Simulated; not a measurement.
# What it costs to change the join: C54 TiSi2 (1 0 0) on silicon (0 0 1)

Periodic stacks without vacuum, C54 TiSi2 (1 0 0) on silicon (0 0 1); both interfaces of a cell carry the change. As cut, the substrate ends in Si and Si planes and the film in SiTi and SiTi planes. All cells share the in-plane lattice within 0.1 %; atoms, period and the film's lateral shift were relaxed first with the CHGNet potential, then at PBE, once from one start each, so registries can end apart. The unchanged cell is such a single relaxation too: if a lower arrangement of it exists, the changes cost more than shown. Left out: 3 cells whose period moved by more than 2.5 % (with added atoms, fell by over 1 % or rose by over 10 %) or whose in-plane lattice differs.

Plane-wave PAW runs of the program, PBE at 420 eV, without spin–orbit coupling or a Hubbard term. The stacks are run without spin polarisation. The cells are models built for this series, cut from the relaxed bulk crystals, not measured interface structures.

```tsv
cell	atoms gained or lost	period at the end (Å)	total energy (eV)	energy per atom added, swapped in or removed (eV)
unchanged	–	26.12	-98500.771	–
2 As on substrate sites at each interface	+4 As, −4 Si	26.49	-115383.176	-0.28
2 B on substrate sites at each interface	+4 B, −4 Si	25.60	-96578.680	+0.63
2 P on substrate sites at each interface	+4 P, −4 Si	26.13	-98982.554	?
2 S added at each interface	+4 S	27.25	-102112.591	-0.91
5 P on substrate sites at each interface	+10 P, −10 Si	26.29	-99704.175	-0.48
```

References, each relaxed at the same level, per atom: As from rhombohedral As, -4856.136 eV; B from alpha boron, -155.914 eV; P from black phosphorus, -755.674 eV; S from S8 molecule in a box, -902.050 eV; Si from silicon, -635.810 eV. Gases are single molecules in a box, without zero-point energy.

Question: Work out the missing value, for «2 P on substrate sites at each interface», and say where it stands among the rows.

Answer: [-98982.554 − (-98500.771) − 4 × (-755.674) + 4 × (-635.810)] / 4 = -0.58 eV, number 2 of 5 from the lowest. A positive value means that the change costs energy against the references at 0 K, at PBE.
